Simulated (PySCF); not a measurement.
## Where the electron goes

C5H7N.
Structure used (PBE0-D3(BJ)/def2-SVP), in Å, numbered top down from 1:
```
atom  x, y, z in Å
C1     1.716    0.551    0.360
N2     0.283    0.544    0.239
C3    -0.501   -0.576    0.181
C4    -1.806   -0.184   -0.032
C5    -1.808    1.234   -0.112
C6    -0.503    1.650    0.056
H7     2.047    1.505    0.792
H8     2.212    0.418   -0.615
H9     2.041   -0.257    1.031
H10   -0.066   -1.567    0.300
H11   -2.667   -0.846   -0.109
H12   -2.669    1.882   -0.263
H13   -0.069    2.648    0.062
```

Level of theory: TDDFT PBE0/def2-SVPD, vertical, gas phase, core orbitals frozen in the response (PySCF).

Kohn–Sham orbitals with the atoms that hold most of them (Löwdin shares over 4%, at most four atoms; ? is withheld):

| orbital | ε (eV) | atoms |
| --- | --- | --- |
| LUMO+2 | 1.62 | C5 15%, C4 15%, H12 12%, H11 12% |
| LUMO+1 | 0.83 | C3 18%, C6 18%, N2 17%, C4 10% |
| LUMO | 0.73 | ? |
| HOMO | -6.07 | ? |
| HOMO-1 | -6.73 | N2 27%, C4 25%, C5 24%, C6 5% |
| HOMO-2 | -10.45 | C4 28%, C5 27%, C6 12%, C3 9% |
| HOMO-3 | -10.51 | C5 18%, C4 18%, C3 12%, C1 10% |

Q: Give the leading atoms of the LUMO.

A: C1 (bonded to N and 3 H) 34%; H8 (bonded to C) 12%; H7 (bonded to C) 10%; H9 (bonded to C) 10%. By element: carbon 34% or more, hydrogen 32% or more.

Q: Give the leading atoms of the HOMO.

A: C3 (bonded to C, N and H) 27%; C6 (bonded to C, N and H) 27%; C5 (bonded to 2 C and H) 15%; C4 (bonded to 2 C and H) 14%.

Q: How does S1 compare with the orbital gap of 6.80 eV?

A: S1 is at 5.74 eV (f = 0.0001), 1.05 eV below the gap, made of HOMO→LUMO (95%). Without the coupling terms of the response equations the lowest excitation would equal the gap.

Q: Give energy, strength and leading configuration of S1, S2 and S4, and follow the Löwdin shares of the leading atoms from the occupied to the empty orbital.

A: 
- S1 (5.74 eV, f 0.0001), HOMO→LUMO (95%): C3 27% → at most 10%, C6 27% → at most 10%, C1 at most 15% → 34%, H8 at most 15% → 12%
- S2 (6.25 eV, f 0.126), HOMO→LUMO+1 (92%): C3 27% → 18%, C6 27% → 18%
- S4 (6.42 eV, f 0.018), HOMO-1→LUMO (76%): N2 27% → at most 10%, C4 25% → at most 10%, C1 at most 6% → 34%, H8 at most 6% → 12%

Löwdin shares depend on the basis, the more so with diffuse functions.

The TDDFT PBE0/def2-SVPD run behind this (13 atoms in its input) needed 21 s of wall time on one thread of Arm Neoverse V1, with a peak memory of 0.87 GiB. The host was shared with other jobs.
